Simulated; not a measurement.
Isolated molecules relaxed with PBE0-D4/def2-TZVP; ΔE leaves out vibrations. CCSD(T)/CBS adds triple-zeta CCSD(T) − MP2 to the extrapolated MP2 energy (def2 sets, frozen cores). DFT in def2-TZVPP. One conformer a species, not always the lowest.

Consider the substitution at a C–C bond: `CC1(S)C=N1` + `N=C=CO` → `COC=C=N` + `SC1C=N1`.

`CC1(S)C=N1`:

```xyz
10

C    -0.546    1.185    0.268
C     0.183   -0.092   -0.031
S     1.654   -0.256    0.995
C    -0.424   -1.232   -0.649
N     0.267   -0.568   -1.460
H     0.111    2.045    0.114
H    -0.894    1.202    1.305
H    -1.409    1.285   -0.391
H     2.066   -1.422    0.475
H    -1.006   -2.147   -0.627
```

`N=C=CO`:

```xyz
7

N    -1.508    0.089   -1.000
C    -0.502   -0.168   -0.344
C     0.456   -0.433    0.509
O     1.295    0.483    1.091
H    -1.349    0.121   -2.010
H     0.677   -1.458    0.774
H     0.930    1.366    0.980
```

`COC=C=N`:

Cartesian coordinates in Å:
```
C -1.305 1.107 -0.370
O 0.090 0.902 -0.278
C 0.416 -0.136 0.554
C 1.154 -1.138 0.142
N 1.766 -2.124 -0.240
H -1.455 1.978 -1.007
H -1.804 0.238 -0.813
H -1.741 1.302 0.617
H 0.097 -0.087 1.593
H 2.782 -2.042 -0.198
```

`SC1C=N1`:

Z-matrix (Å, degrees):
```
C
C 1 1.438
N 1 1.525 2 49.7
S 1 1.778 2 120.5 3 -105.3
H 1 1.086 2 120.0 3 99.8
H 2 1.082 1 151.0 3 178.1
H 4 1.344 1 96.6 2 145.2
```

```csv
level,ΔE (kJ/mol)
r2SCAN-D4,55.2
PBE0-D4,55.0
ωB97X-V,49.3
ωB97M-V,51.6
PBE0,52.6
CCSD(T)/def2-TZVPP,52.7
SCS-MP2/def2-QZVPP,55.3
CCSD/CBS(def2),54.8
```

Question: What does CCSD(T)/CBS give? (Best estimate.)

Answer: The calculation gave: +57.1 kJ/mol. The listed levels differ from it by -1.9, -2.1, -7.8, -5.5, -4.5, -4.4, -1.8, -2.3 kJ/mol.

Largest T1 diagnostic among the species: 0.014.

In def2-TZVPP, CCSD(T) changes the Hartree–Fock value by +16.3 kJ/mol (the triples alone add +2.3 kJ/mol) and MP2 changes it by +23.0 kJ/mol. The D4 term adds +4.7 kJ/mol with B3LYP and +2.4 kJ/mol with PBE0; it sums over pairs of atoms, weighted by their polarisabilities, and B3LYP, whose exchange is more repulsive, gets the larger term.

B3LYP here is the variant with VWN-RPA as its local correlation; programs differ in this.

CCSD(T)/CBS has its own doubt, a few kJ/mol and more with outer-core shells, so smaller differences from it don't rank the levels.

Wall-clock times of runs on species here (7 to 10 atoms): PBE0-D4/def2-TZVPP single point (4 runs), 1.2 to 2.7 s each on 2 to 4 threads; wB97X-V/def2-TZVPP single point (4 runs), 3.4 to 8.5 s each on 2 to 4 threads; B97M-V/def2-TZVPP single point (3 runs), 3.7 to 9.5 s each on 2 threads; MP2/def2-QZVPP single point (4 runs), 10 to 19 s each on 2 to 4 threads; PBE0-D4/def2-TZVP relaxation (4 runs), 18 to 39 s each on 2 to 4 threads; PBE0-D4/def2-TZVP vibrational analysis (3 runs), 66 to 94 s each on 2 threads. They ran on various AMD EPYC and Arm Neoverse processors. The hosts were shared, so the times are rough. The program was a development build.
